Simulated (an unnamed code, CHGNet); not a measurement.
For tetragonal perovskite KNbO₃ (high-temperature phase), the machine-learned potential CHGNet 0.3.0 (trained on PBE and PBE+U data) gives:

```
Quantity               Value
-------------------  -------
lattice parameter a  4.021 Å
c axis length        4.230 Å
```

**Question.** What does r²SCAN0 in the unnamed code (plane waves, PAW) give for the same quantities?

**Answer.** 
- lattice constant a: 3.946 Å (falls by 1.9 %)
- lattice parameter c: 4.085 Å (decreases by 3.4 %)

Changes are worked out from the printed values.

Unless a cell is named, each level is at its own relaxed cell (CHGNet 0.3.0 13.68, r²SCAN0 12.72 Å³/atom).

Caveats: the relaxation could not lower the start's symmetry, so the cell can be a saddle point above a distorted one (CHGNet 0.3.0, r²SCAN0). The unnamed code's density-functional and Hartree–Fock values are scalar-relativistic unless marked +SOC, with PAW data made under PBE.

The unnamed code is a program for electronic structure.
